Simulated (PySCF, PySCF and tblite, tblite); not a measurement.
# C3H4OS: a path driven as rotation about a bond, and NMR exchange, part 2 of 2

PySCF and tblite. Atoms count from 0.

## 11. Shieldings, start: HSE06/pcSseg-1

What the job is given:

```
{"job": {"kind": "nmr", "xc": "HSE06", "basis": "pcSseg-1", "pop": false}, "charge": 0, "multiplicity": 1}
O      0.496643    -1.692163    -0.424593
C      0.957130    -0.573363    -0.620868
C      0.381554     0.664859    -0.183255
C     -0.773242     0.767333     0.520295
S     -1.765182    -0.534611     1.023150
H      1.899947    -0.470292    -1.182414
H      0.913459     1.568502    -0.437854
H     -1.150183     1.735536     0.818159
H     -0.946565    -1.459808     0.462201
```

Standard output:

```text
coarse grid: 8448 points
cycle   1  E = -589.6031223081  dE =  7.729e-01  |g| = 7.181e-01  |ddm| = 2.837e+00
cycle   2  E = -589.0680675525  dE =  5.351e-01  |g| = 1.707e+00  |ddm| = 2.274e+00
cycle   3  E = -589.6970211117  dE = -6.290e-01  |g| = 1.663e-01  |ddm| = 1.923e+00
cycle   4  E = -589.7029425044  dE = -5.921e-03  |g| = 8.907e-02  |ddm| = 2.607e-01
cycle   5  E = -589.7049201832  dE = -1.978e-03  |g| = 3.004e-02  |ddm| = 9.965e-02
cycle   6  E = -589.7051274408  dE = -2.073e-04  |g| = 9.243e-03  |ddm| = 2.973e-02
cycle   7  E = -589.7051468385  dE = -1.940e-05  |g| = 3.155e-03  |ddm| = 9.286e-03
cycle   8  E = -589.7051496998  dE = -2.861e-06  |g| = 9.102e-04  |ddm| = 4.024e-03
final grid: 78072 points
cycle   9  E = -589.7490494455  dE = -2.258e-05  |g| = 4.654e-03  |ddm| = 2.167e-02
cycle  10  E = -589.7490394103  dE =  1.004e-05  |g| = 7.952e-03  |ddm| = 8.682e-03
cycle  11  E = -589.7490527311  dE = -1.332e-05  |g| = 1.797e-03  |ddm| = 7.557e-03
cycle  12  E = -589.7490533472  dE = -6.161e-07  |g| = 4.871e-04  |ddm| = 1.878e-03
cycle  13  E = -589.7490534062  dE = -5.901e-08  |g| = 1.148e-04  |ddm| = 6.537e-04
cycle  14  E = -589.7490534103  dE = -4.110e-09  |g| = 2.081e-05  |ddm| = 1.872e-04
cycle  15  E = -589.7490534104  dE = -5.343e-11  |g| = 1.555e-05  |ddm| = 3.575e-05
converged SCF energy = -589.7490534104

GIAO shielding tensors (ppm)
atom      isotropic    diamagn.    paramagn.     s11        s22        s33       span
  0 O     -235.701     401.611    -637.312   -715.095   -340.196    348.187   1063.282
  1 C      -11.177     246.111    -257.288    -97.014    -32.193     95.675    192.690
  2 C       65.034     258.565    -193.531    -48.964     80.223    163.844    212.808
  3 C       18.816     257.644    -238.828    -99.420     -1.047    156.915    256.334
  4 S      486.890    1056.139    -569.249    123.766    634.662    702.242    578.476
  5 H       21.909      27.647      -5.738     19.187     22.643     23.897      4.709
  6 H       25.443      31.970      -6.527     22.382     25.115     28.832      6.450
  7 H       24.085      30.147      -6.062     21.696     22.047     28.511      6.815
  8 H       18.374      26.879      -8.506      6.750     16.040     32.331     25.580
```

Wall time 12 s (1 thread of INTEL XEON PLATINUM 8581C at 2.10GHz, shared host); peak memory 0.54 GiB.

Key values: HOMO -6.71 eV, LUMO -2.52 eV; dipole 2.43 D.

## 12. Single-point energy, saddle of leg 1: HSE06/pcSseg-1

What the job is given:

```
{"job": {"kind": "sp", "xc": "HSE06", "basis": "pcSseg-1", "pop": false}, "charge": 0, "multiplicity": 1}
O      0.816705    -1.682540    -0.599233
C      1.066078    -0.531509    -0.830892
C      0.470449     0.634531    -0.158072
C     -0.721115     0.644435     0.431842
S     -1.871056    -0.718946     0.396162
H      1.819876    -0.248491    -1.592780
H      1.069290     1.535943    -0.165440
H     -1.109992     1.532091     0.912045
H     -1.540234    -1.165515     1.606368
```

Standard output:

```text
coarse grid: 8448 points
cycle   1  E = -589.5618750390  dE =  7.367e-01  |g| = 7.589e-01  |ddm| = 2.828e+00
cycle   2  E = -589.0172529869  dE =  5.446e-01  |g| = 1.765e+00  |ddm| = 2.738e+00
cycle   3  E = -589.6768251563  dE = -6.596e-01  |g| = 1.239e-01  |ddm| = 2.257e+00
cycle   4  E = -589.6794933851  dE = -2.668e-03  |g| = 7.765e-02  |ddm| = 1.946e-01
cycle   5  E = -589.6809839078  dE = -1.491e-03  |g| = 1.731e-02  |ddm| = 8.738e-02
cycle   6  E = -589.6810494323  dE = -6.552e-05  |g| = 7.628e-03  |ddm| = 2.459e-02
cycle   7  E = -589.6810619012  dE = -1.247e-05  |g| = 2.956e-03  |ddm| = 7.953e-03
cycle   8  E = -589.6810639467  dE = -2.046e-06  |g| = 6.226e-04  |ddm| = 3.582e-03
final grid: 78072 points
cycle   9  E = -589.7253825180  dE = -1.983e-05  |g| = 4.309e-03  |ddm| = 1.888e-02
cycle  10  E = -589.7253781986  dE =  4.319e-06  |g| = 5.760e-03  |ddm| = 7.834e-03
cycle  11  E = -589.7253850622  dE = -6.864e-06  |g| = 1.944e-03  |ddm| = 6.417e-03
cycle  12  E = -589.7253857572  dE = -6.950e-07  |g| = 4.201e-04  |ddm| = 1.824e-03
cycle  13  E = -589.7253857873  dE = -3.009e-08  |g| = 6.153e-05  |ddm| = 5.885e-04
cycle  14  E = -589.7253857883  dE = -9.835e-10  |g| = 1.655e-05  |ddm| = 1.045e-04
converged SCF energy = -589.7253857883
```

Wall time 6.5 s (1 thread of INTEL XEON PLATINUM 8581C at 2.10GHz, shared host); peak memory 0.53 GiB.

Key values: HOMO -6.39 eV, LUMO -2.54 eV; dipole 3.05 D.

## 13. Shieldings, end: HSE06/pcSseg-1

What the job is given:

```
{"job": {"kind": "nmr", "xc": "HSE06", "basis": "pcSseg-1", "pop": false}, "charge": 0, "multiplicity": 1}
O      0.603090    -1.569796    -0.803959
C      1.076972    -0.454408    -0.924854
C      0.521971     0.684631    -0.247031
C     -0.557056     0.476366     0.537803
S     -1.236887    -1.097631     0.714564
H      1.956197    -0.277190    -1.564569
H      0.958373     1.661276    -0.368908
H     -1.034922     1.273234     1.080908
H     -2.219802    -0.688301     1.558941
```

Standard output:

```text
coarse grid: 8448 points
cycle   1  E = -589.5764915077  dE =  8.106e-01  |g| = 7.562e-01  |ddm| = 2.848e+00
cycle   2  E = -588.8225553044  dE =  7.539e-01  |g| = 1.944e+00  |ddm| = 3.043e+00
cycle   3  E = -589.6886115562  dE = -8.661e-01  |g| = 1.555e-01  |ddm| = 2.632e+00
cycle   4  E = -589.6924833666  dE = -3.872e-03  |g| = 1.104e-01  |ddm| = 2.637e-01
cycle   5  E = -589.6955461423  dE = -3.063e-03  |g| = 2.664e-02  |ddm| = 1.056e-01
cycle   6  E = -589.6956879203  dE = -1.418e-04  |g| = 1.129e-02  |ddm| = 3.111e-02
cycle   7  E = -589.6957193758  dE = -3.146e-05  |g| = 2.974e-03  |ddm| = 1.055e-02
cycle   8  E = -589.6957218512  dE = -2.475e-06  |g| = 1.235e-03  |ddm| = 4.614e-03
final grid: 78072 points
cycle   9  E = -589.7405593200  dE = -1.876e-05  |g| = 4.429e-03  |ddm| = 1.826e-02
cycle  10  E = -589.7405505286  dE =  8.791e-06  |g| = 7.503e-03  |ddm| = 8.091e-03
cycle  11  E = -589.7405625504  dE = -1.202e-05  |g| = 1.706e-03  |ddm| = 6.866e-03
cycle  12  E = -589.7405631101  dE = -5.598e-07  |g| = 4.753e-04  |ddm| = 1.927e-03
cycle  13  E = -589.7405631463  dE = -3.616e-08  |g| = 1.248e-04  |ddm| = 5.041e-04
cycle  14  E = -589.7405631499  dE = -3.641e-09  |g| = 2.670e-05  |ddm| = 1.236e-04
cycle  15  E = -589.7405631501  dE = -1.323e-10  |g| = 1.506e-05  |ddm| = 5.102e-05
converged SCF energy = -589.7405631501

GIAO shielding tensors (ppm)
atom      isotropic    diamagn.    paramagn.     s11        s22        s33       span
  0 O     -306.773     403.772    -710.546   -890.814   -383.640    354.133   1244.947
  1 C       -6.480     245.750    -252.230    -91.731    -27.285     99.576    191.307
  2 C       63.232     256.937    -193.705    -44.891     75.564    159.023    203.914
  3 C       25.615     258.698    -233.083    -85.790      0.289    162.346    248.136
  4 S      402.141    1053.627    -651.486    148.130    490.947    567.346    419.216
  5 H       21.729      27.256      -5.527     19.280     21.933     23.973      4.693
  6 H       25.113      31.803      -6.690     22.085     24.887     28.366      6.281
  7 H       24.038      31.301      -7.263     21.259     21.641     29.215      7.955
  8 H       27.360      28.397      -1.037     20.678     26.071     35.332     14.655
```

It took 16 s on 1 thread of INTEL XEON PLATINUM 8581C at 2.10GHz, shared host; peak memory 0.54 GiB.

This run: HOMO -6.68 eV, LUMO -2.20 eV; dipole 3.24 D.

## 14. Second level: HSE06/pcSseg-1 + D3(BJ)

What the job is given:

```
{"job": {"smiles": "O=CC=CS", "charge": 0, "mult": 1, "motion": "rotation", "what": "enol ether", "atoms": [3, 4], "drives": [{"terms": [["t", [2, 3, 4, 8], 0.5], ["t", [7, 3, 4, 8], 0.5]], "by": 180, "n": 12}], "study": "path", "level": {"kind": "nmr", "xc": "HSE06", "basis": "pcSseg-1", "wide": true}, "fields": [90, 300, 500], "first": 4, "seed": 636, "kind": "pathvar"}, "charge": 0, "multiplicity": 1}
O      0.496643    -1.692163    -0.424593
C      0.957130    -0.573363    -0.620868
C      0.381554     0.664859    -0.183255
C     -0.773242     0.767333     0.520295
S     -1.765182    -0.534611     1.023150
H      1.899947    -0.470292    -1.182414
H      0.913459     1.568502    -0.437854
H     -1.150183     1.735536     0.818159
H     -0.946565    -1.459808     0.462201
```

Standard output:

```text
stationary points (kcal/mol above the start)
  n  kind          group   xTB      DFT    lowest mode
  0  minimum      Cs       0.00     0.00     210.7
  1  saddle       C1      15.42    14.91    -432.6
  2  minimum      Cs       4.33     5.38     187.4

GFN2-xTB energies: T/K, barrier G, reaction G (kcal/mol), k forward, k back (1/s)
 150.00    14.05     4.40    2.1e-08     0.0548
 200.00    13.96     4.40    0.00467        297
 250.00    13.86     4.39       7.89   5.38e+04
 298.15    13.78     4.37        982   1.58e+06
 350.00    13.70     4.36   4.07e+04   2.15e+07
 400.00    13.63     4.35   5.95e+05   1.41e+08
 500.00    13.52     4.32   2.56e+07   1.98e+09

CAM-B3LYP/pcSseg-1 + D3(BJ) energies: T/K, barrier G, reaction G (kcal/mol), k forward, k back (1/s)
 150.00    11.37     5.30   0.000168   8.97e+03
 200.00    11.28     5.30       3.95   2.42e+06
 250.00    11.19     5.29   1.73e+03   7.23e+07
 298.15    11.10     5.27   9.03e+04   6.63e+08
 350.00    11.02     5.26   1.91e+06   3.68e+09
 400.00    10.95     5.25   1.73e+07   1.27e+10
 500.00    10.84     5.22    3.8e+08   7.24e+10

HSE06/pcSseg-1 + D3(BJ) energies: T/K, barrier G, reaction G (kcal/mol), k forward, k back (1/s)
 150.00    13.54     5.45   1.15e-07       10.2
 200.00    13.45     5.45     0.0167    1.5e+04
 250.00    13.36     5.44       21.9   1.24e+06
 298.15    13.27     5.42   2.31e+03   2.19e+07
 350.00    13.19     5.41   8.44e+04   2.01e+08
 400.00    13.12     5.40   1.13e+06      1e+09
 500.00    13.01     5.37   4.27e+07   9.47e+09
```

Run time: 74 s. Hardware: 1 thread of INTEL XEON PLATINUM 8581C at 2.10GHz, shared host; peak memory 0.54 GiB. This counts the runs that the step sums up.

Barriers by level (kcal/mol; entropies in cal/(mol K)). Zero-point and thermal terms come from xTB in every row. ΔG‡ leaves symmetry out; the rate counts equivalent paths (a factor of 2); effective ΔG‡, where given, is the barrier that would give that rate by Eyring's equation alone:

```csv
level,ΔE‡,with zero-point,ΔH‡,ΔS‡,ΔG‡ (298 K),ΔE of reaction,k at 298 K (1/s),effective ΔG‡
GFN2-xTB,15.42,14.25,14.48,2.3,13.78,4.33,9.8e+02,13.37
CAM-B3LYP/pcSseg-1 + D3(BJ),12.74,11.57,11.80,2.3,11.10,5.23,9e+04,10.69
HSE06/pcSseg-1 + D3(BJ),14.91,13.74,13.97,2.3,13.27,5.38,2.3e+03,12.86
```

## 15. What came out

The summary covers parts 1 to 2.

| quantity | value |
| --- | --- |
| barrier (CAM-B3LYP/pcSseg-1 + D3(BJ)) | ΔE‡ 12.7, ΔG‡(298 K) 11.1 kcal/mol |
| barrier (GFN2-xTB) | ΔE‡ 15.4 kcal/mol |
| rate at 298 K | 9e+04 s⁻¹ |
| end of the path | 5.2 kcal/mol from the start |

In words: DFT puts the top 12.7 kcal/mol above the start (xTB: 15.4); the rate from the DFT barrier is 9e+04 s⁻¹ at 298 K. An error of 1.4 kcal/mol changes that rate tenfold. HSE06/pcSseg-1 + D3(BJ) moves the barrier from 12.7 to 14.9 kcal/mol.

Hardware used for the timed runs behind this: one thread of Intel Xeon Platinum 8581C. The machines were shared with other jobs.
